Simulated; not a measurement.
Compare A (`CC(C)(C)NN`) with its isomer B (`CCC(N)CN`).

Program: an electronic-structure code. Geometries: PBE0-D4/def2-TZVP. ΔE: electronic, gas phase. CBS: MP2 limit from def2 TZ/QZ plus the TZ coupled-cluster correction, frozen cores. Functionals use def2-TZVPP. B3LYP here is the variant with VWN-RPA as its local correlation; programs differ in this. One conformer a species, not always the lowest.

Q: Which is lower in electronic energy at CCSD(T)/CBS, and by how much? (An estimate is asked.)

A: Computed: B, by 17.8 kcal/mol.

Q: Give E(B) − E(A) in kcal/mol with CCSD(T)/def2-SVP, ωB97M-V, CCSD/def2-TZVPP, B3LYP, B3LYP-D4, CCSD(T)/def2-TZVPP, HF/def2-TZVPP. (Estimate.)

A: Computed: CCSD(T)/def2-SVP -15.7, ωB97M-V -17.0, CCSD/def2-TZVPP -17.9, B3LYP -18.4, B3LYP-D4 -17.3, CCSD(T)/def2-TZVPP -17.4, HF/def2-TZVPP -19.8. None reverses the order clearly.

Largest T1 diagnostic: 0.009.

The D4 term adds +1.1 kcal/mol with B3LYP and +0.6 kcal/mol with PBE0; it sums over pairs of atoms, weighted by their polarisabilities, and B3LYP, whose exchange is more repulsive, gets the larger term. Leaving LDA and LC-ωPBE aside and taking each functional with its dispersion term where it has one, the values, not all of them listed here, spread over 1.8 kcal/mol, from B2PLYP to revPBE-D4. LDA lies +1.6 kcal/mol from PBE without D4.

Wall times of runs on species here (18 atoms): revPBE-D4/def2-TZVPP single point (2 runs), 3.2 to 3.4 s each on 2 to 4 threads, plus one NVIDIA H100 GPU for one of the runs; PBE0-D4/def2-TZVP relaxation (2 runs), 31 to 35 s each on 2 to 4 threads, plus one NVIDIA H100 GPU for one of the runs. They ran on AMD EPYC 7R13 or Arm Neoverse V2. The hosts and some GPUs were shared with other jobs. The program was a development build.
